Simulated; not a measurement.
Input file:

```yaml
crystal:
  periodic: [false, false, false]
  atoms:
    - {symbol: Si, position_ang: [0.000000, -0.125206, 2.291883]}
    - {symbol: Mg, position_ang: [0.000000, 0.025317, -2.719043]}
    - {symbol: H, position_ang: [0.000000, 2.878306, 1.704115]}
basis:
  gaussian: {orbitals: def2-SVP, point_charges: [{charge: -0.50, position_ang: [3.504, 0.108, 0.088]}]}
magnetization: {spin_polarized: false, initial_magnetization: 1}
hamiltonian: {xc: hf}
scf: {lower_state_search: light}
output: {orbitals: {seedname: orbitals}}
```

```sh
$ dft run in.yaml --threads 1 --pin off --events-out ev --progress --plain --max-ram 2393MiB
```

Q: Roughly how long does this take on 1 thread of Arm Neoverse V1, shared host, and how much host memory?

A: 1.2 s wall and 0.16 GiB.

```
363 factors; integrals over basis functions are off by at most 3.9e-4 eV
mean field evaluation 1: about -13297.2320 eV, gradient 1.2e1 eV
mean field evaluation 2: about -13297.2366 eV, gradient 1.2e1 eV
mean field evaluation 4: about -13298.1386 eV, gradient 8.0e0 eV
mean field evaluation 8: about -13298.9334 eV, gradient 8.4e-1 eV
mean field evaluation 16: about -13298.9414 eV, gradient 7.0e-4 eV
mean field evaluation 32: about -13298.9358 eV, gradient 7.2e-1 eV
mean field evaluation 64: about -13299.0328 eV, gradient 1.3e-6 eV
mean field evaluation 96: about -13298.9473 eV, gradient 6.1e-2 eV
mean field evaluation 128: about -13298.8952 eV, gradient 3.7e-1 eV
mean field evaluation 160: about -13298.9152 eV, gradient 8.9e-1 eV
mean field evaluation 192: about -13298.9377 eV, gradient 8.9e-2 eV
mean field evaluation 224: about -13296.0651 eV, gradient 3.3e0 eV
mean field evaluation 256: about -13298.3937 eV, gradient 6.5e0 eV
mean field evaluation 288: about -13298.6944 eV, gradient 3.9e0 eV
mean field evaluation 320: about -13294.7777 eV, gradient 8.5e0 eV
mean field evaluation 352: about -13298.9412 eV, gradient 4.1e-1 eV
mean field -13299.03276977 eV, -488.7304398810 hartree, gradient 1.4e-6 eV, S^2 0.750000; 6 other end points of the search recorded, 0 dependent functions left out
reference -13299.03276977 eV, -488.7304398810 hartree; 14, 13 occupied and 27, 28 virtual orbitals, 363 factors
Total energy: -13299.03276977 eV, -488.7304398810 hartree
```
